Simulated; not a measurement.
CH2O, charge +2, singlet, at a GFN2-xTB geometry of the parent state (a state made from the parent by changing its charge); PBE0/6-31G** run with an electronic-structure code.

Here is a job for the program.
Input:
```yaml
crystal:
  periodic: [false, false, false]
  atoms:
    - {symbol: C, position_ang: [-0.47957091, 0.09336034, 0.00453925]}
    - {symbol: O, position_ang: [0.64878672, -0.12630238, -0.00614092]}
    - {symbol: H, position_ang: [-1.32966710, -0.66276857, -0.02939452]}
    - {symbol: H, position_ang: [-0.98320118, 1.11302559, 0.05128636]}
basis:
  gaussian:
    orbitals: 6-31G__.json
hamiltonian:
  xc: pbe0
total_charge: 2
```
The basis file holds 6-31G** in the JSON format of the Basis Set Exchange.

Output, abridged:

```
Functional definition: PBE0
421 factors; their error is unknown
mean field evaluation 1: about -3056.0248 eV, gradient 1.1e2 eV
mean field evaluation 2: about -2985.2352 eV, gradient 1.9e2 eV
mean field evaluation 4: about -3078.9449 eV, gradient 1.1e1 eV
mean field evaluation 8: about -3079.1921 eV, gradient 1.3e-1 eV
mean field evaluation 16: about -3079.1857 eV, gradient 1.0e-5 eV
mean field -3079.18570710 eV, -113.1579875891 hartree, gradient 1.0e-5 eV, S^2 0.000000; 0 other end points of the search recorded, 0 dependent functions left out
reference -3079.18571688 eV, -113.1579879482 hartree; 7, 7 occupied and 33, 33 virtual orbitals, 421 factors
Total energy: -3079.18571688 eV, -113.1579879482 hartree
```
